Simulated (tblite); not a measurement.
C₄H₁₁P₂ (charge -1).
Z-matrix (Å and degrees, GFN2-xTB geometry), rows numbered from 1:
```
C 
C   1  1.5279
C   2  1.5292  1  108.98
C   2  1.5284  1  109.20  3   119.06
P   2  1.9071  1  111.66  3  -117.45
P   5  2.1030  2   97.45  1   -61.40
H   1  1.0950  2  110.84  3   -60.74
H   1  1.0902  2  109.59  3   178.85
H   1  1.0889  2  110.10  3    59.96
H   3  1.0884  2  110.04  1   -60.77
H   3  1.0937  2  110.76  1    59.79
H   3  1.0884  2  110.14  1  -179.58
H   4  1.0914  2  109.47  1    62.15
H   4  1.0951  2  110.86  1   -58.25
H   4  1.0893  2  110.23  1  -179.03
H   6  1.3927  5   98.24  2   147.80
H   6  1.4061  5  102.91  2  -120.98
```

All values are computed: GFN2-xTB (tblite) harmonic vibrations without scaling, gas phase. Errors from tens to a few hundred cm⁻¹ against measured bands are possible. Modes of hydrogen on phosphorus can be 10 to 20 % off. One conformer, not necessarily the lowest.

Harmonic wavenumbers (cm⁻¹): 72.1, 82.3, 160.1, 204.2, 239.6, 258.7, 270.3, 282.4, 357.0, 391.0, 403.7, 557.0, 586.3, 725.1, 748.2, 852.9, 949.9, 954.6, 958.5, 1025.3, 1026.4, 1186.4, 1193.3, 1215.9, 1219.2, 1382.7, 1385.5, 1407.7, 1482.3, 1492.5, 1493.7, 1499.5, 1502.0, 1517.4, 2077.6, 2228.0, 2908.3, 2915.7, 2934.3, 2974.0, 2990.6, 3002.2, 3007.2, 3011.0, 3018.4.

A = 3536, B = 1525, C = 1398 MHz; mass 121.034 u (most abundant isotopes); point group C1, symmetry number 1.

Question: Zero-point energy?

Answer: Half the sum of the wavenumbers: 30075 cm⁻¹ = 85.99 kcal/mol.

Question: Entropy at 350 K, 1 bar (ideal gas, RRHO, classical rotation)?

Answer: Translation 41.11, rotation 28.62, vibration 29.40: S = 99.1 cal/(mol K).

Question: And Cp and H(350 K) − H(0)?

Answer: Cp = 39.08 cal/(mol K), of which vibrations give 31.13 (their classical limit is 45 R = 89.4); H(350 K) − H(0) = 8.38 kcal/mol without the zero-point energy, 5.60 from vibrations.

Question: What must be added to the electronic energy to get the Gibbs energy at 350 K and 1 bar?

Answer: ZPE + [H(350 K) − H(0)] − T·S = 85.99 + 8.38 − 34.70 = 59.67 kcal/mol.

Question: Which modes carry the vibrational entropy at 350 K?

Answer: 72.1 cm⁻¹: 4.41; 82.3 cm⁻¹: 4.15; 160.1 cm⁻¹: 2.85; 204.2 cm⁻¹: 2.39; 239.6 cm⁻¹: 2.10; 258.7 cm⁻¹: 1.96 cal/(mol K); the other 39 give 11.54 together.

Hindered rotation and anharmonicity are outside this model. Other conformers, if any are populated, would add a mixing term that is left out. The structure is chiral; the term R ln 2 for an equal mix with its mirror image is left out.
